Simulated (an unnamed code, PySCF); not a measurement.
Gas-phase reaction in SMILES: CC=O [acetaldehyde] → [CH]=O + [CH3] (CH3) (the C-C bond at the site shown breaks; other sites are not compared here)
Structures are relaxed separately at B3LYP-D3(BJ)/def2-TZVP in the unnamed code.

Quantity: bond dissociation energy (enthalpy at 298 K, with B3LYP-D3(BJ) rigid-rotor harmonic-oscillator terms from PySCF), in kcal/mol. Valence correlation only, unless marked. UHF or UKS for open shells. Spin-orbit coupling is left out. Non-relativistic. Basis-set limits of correlation are two-point, X^-3; Hartree-Fock from the larger set. The bracket is a focal-point correction in the basis named.

From measured enthalpies of formation at 298 K: 84.5 kcal/mol (CC=O -39.5, ATcT 1.112; [CH]=O 10.0, G2/97 table; [CH3] (CH3) 35.0, ATcT 1.112). It holds spin-orbit effects, which the calculations lack, and core correlation, which the frozen-core levels lack. This is an older compilation, not checked against later work.

```csv
level,program,bond dissociation energy (kcal/mol),error against measurement
HF/def2-TZVPD,PySCF,59.4,-25.1
PBE0/def2-TZVPD,unnamed code,83.3,-1.2
TPSSh/def2-TZVPD,PySCF,78.1,-6.4
MN15/def2-TZVPD,PySCF,86.1,1.6
B2GP-PLYP-D3(BJ)/def2-TZVPD,unnamed code + dftd3,82.3,-2.2
RI-MP2/cc-pVQZ,unnamed code,87.0,2.5
"RI-MP2/CBS(cc-pVTZ,cc-pVQZ)",unnamed code,88.0,3.5
SCS-MP2/6-31G,unnamed code,79.0,-5.5
CCSD/cc-pVDZ,unnamed code,78.8,-5.7
"RI-MP2/CBS(aug-cc-pVTZ,aug-cc-pVQZ)+[CCSD(T)-MP2]/aug-cc-pVTZ",unnamed code,84.7,0.2
```
